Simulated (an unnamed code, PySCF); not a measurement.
Molecule: C2F2N (charge 0, doublet). SMILES: C(#N)[C](F)F
Structure (B3LYP-D3(BJ)/def2-TZVP (unnamed code) minimum search):
```xyz
5

C      0.0052    -0.1703    -0.3333
C     -0.0105     0.1869     0.9993
F      1.1086    -0.1468    -1.0465
F     -1.0874    -0.1815    -1.0631
N     -0.0227     0.4078     2.1414
```
Charge 0, spin multiplicity 2.

Wanted: enthalpy of formation at 298 K, in kcal/mol. Conventions: dispersion terms only where a functional's name holds one; open shells spin-unrestricted; LANL2DZ all-electron up to Ne; non-relativistic; no spin-orbit coupling; 6-31G* and kin with 6d, 5d where marked; valence correlation only; 6-311+G** with 5d. First-principles rows: single points at B3LYP-D3(BJ) geometries (unnamed code), with unscaled harmonic terms from B3LYP/6-31G* at its own minima, enthalpies of formation by atomisation with measured atoms. A UHF reference is markedly spin-contaminated in at least one set, which strains HF and MP2.

| level | program | enthalpy of formation at 298 K (kcal/mol) |
|---|---|---|
| HF/6-31G* | unnamed code | 181.1 |
| SVWN5/6-31G* | unnamed code | -153.0 |
| PBE/STO-3G | unnamed code | -82.8 |
| PBE/LANL2DZ | unnamed code | 1.6 |
| PBE/6-311+G** | unnamed code | -54.2 |
| BLYP/6-31G* | unnamed code | -43.2 |
| B3LYP/6-31G* | unnamed code | -24.4 |
| B3LYP/6-31+G* | unnamed code | -10.5 |
| B3LYP/6-311+G** | unnamed code | -12.1 |
| MP2/STO-3G | unnamed code | 107.1 |
| r2SCAN-D4/def2-TZVPD | unnamed code + dftd4 | -28.8 |
| M06-2X/def2-TZVPD | PySCF | -23.3 |
| wB97M-V/def2-TZVPD | unnamed code | -24.0 |

No value to compare with is used here. The 10 habitual levels span -153.0 (SVWN5/6-31G*) to 181.1 kcal/mol (HF/6-31G*); r2SCAN-D4/def2-TZVPD gives -28.8.

The levels are drawn from those run, B3LYP/6-31G* more often than the rest, none by its result; runs whose electronic state is in doubt are left out.
